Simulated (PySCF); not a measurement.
Species: C3H5ClO.
Structure used (PBE0-D3(BJ)/def2-SVP), in Å, numbered top down from 1:
```
atom  x, y, z in Å
C1     1.8636   -0.1830    0.3571
C2     0.7166    0.2650   -0.1532
Cl3    0.4665    1.9787   -0.4337
O4    -0.2731   -0.5342   -0.5524
C5    -1.5897   -0.2291   -0.1434
H6     1.9765   -1.2541    0.5286
H7     2.6846    0.4975    0.5746
H8    -2.2352   -1.0052   -0.5719
H9    -1.6773   -0.2449    0.9561
H10   -1.9041    0.7577   -0.5177
```

Computed at PBE0/pcSseg-1 (PySCF, non-relativistic), with Q(35Cl) = −0.0817 b, Q(17O) = −0.0256 b: Cl3, 35Cl (I = 3/2): χzz = -71.69 MHz, η = 0.070; O4, 17O (I = 5/2): χzz = -11.76 MHz, η = 0.844.

(1) Find the zero-field quadrupole resonance frequencies of 35Cl at Cl3.

(2) Where would the pure quadrupole (NQR) lines of 17O at O4 fall for the rigid, isolated species?

(3) Apply the simplest Townes–Dailey estimate (no s hybridisation, no π bonding), ionic character = 1 − χzz/χ0, where χ0 is the coupling for one missing p electron along the bond: −109.74 MHz for 35Cl.

## Answers

(1) From ν = (|χ|/2)√(1 + η²/3): ν = 35.88 MHz (vinyl chlorine). For 37Cl the ratio of quadrupole moments, 0.7881, gives 28.27 MHz.

(2) From the eigenvalues of H = χ/[4I(2I − 1)] × [3Iz² − I(I + 1) + η(Ix² − Iy²)], steps between neighbouring levels, labelled as for η = 0: ±1/2↔±3/2 2.800 MHz, ±3/2↔±5/2 3.192 MHz (ether oxygen).

(3) Cl3 on C2: 1 − (-71.69)/(-109.74) = 0.35. In this model a purely covalent bond gives χ0 and a free halide ion gives zero; s hybridisation or π bonding, where present, is counted here as ionic character.

In a crystal, neighbours and librations shift these lines. With a basis this small, the couplings can be 20 % off.

One conformer stands for the species.

Run time: the PBE0/pcSseg-1 NMR shielding run behind this (10 atoms in its input) took 15 s of wall time on one thread (processor not recorded).
